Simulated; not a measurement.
One start relaxed at several levels (unnamed code in cc-pVDZ; correlated levels with the program's default frozen cores; the program runs unrestricted): H3Si (intended: SMILES [SiH3]), all coordinates scaled by 0.88.

```xyz
4

Si     0.0024    -0.0023     0.2214
H     -0.5329     1.1246    -0.0561
H      1.2369    -0.1002    -0.0893
H     -0.7064    -1.0220    -0.0760
```
Charge 0, spin multiplicity 2.

Bonds are judged by distance (1.2 times the sum of covalent radii, 1.32 for bridging hydrogen, 1.5 where pieces are held stiffly; atoms across a flat four-ring of two O, N, S or halogen bridges, and doubly bridged s-block atoms, are not joined).

The multiplicity alone is fixed; the levels may sit in different spatial states.

```json
[
 {"level": "HF", "first stationary point": "minimum", "lowering from it (kcal/mol)": "0.0", "final structure": "same bonds", "point group": "C3v", "Si–H bonds (Å)": "1.487", "lowest mode (cm⁻¹)": "864", "rough cost (core-s, shared machine)": "7"},
 {"level": "r2SCAN", "first stationary point": "minimum", "lowering from it (kcal/mol)": "0.0", "final structure": "same bonds", "point group": "C3v", "Si–H bonds (Å)": "1.497", "lowest mode (cm⁻¹)": "700", "rough cost (core-s, shared machine)": "10"},
 {"level": "MP2", "first stationary point": "minimum", "lowering from it (kcal/mol)": "0.0", "final structure": "same bonds", "point group": "C3v", "Si–H bonds (Å)": "1.488", "lowest mode (cm⁻¹)": "800", "rough cost (core-s, shared machine)": "8"},
 {"level": "CCSD(T)", "first stationary point": "minimum", "lowering from it (kcal/mol)": "0.0", "final structure": "same bonds", "point group": "C3v", "Si–H bonds (Å)": "1.493", "lowest mode (cm⁻¹)": "775", "rough cost (core-s, shared machine)": "20"}
]
```

HF, r2SCAN: At the end point <S²> = 0.75.
MP2, CCSD(T): At the end point <S²> of the reference = 0.75.
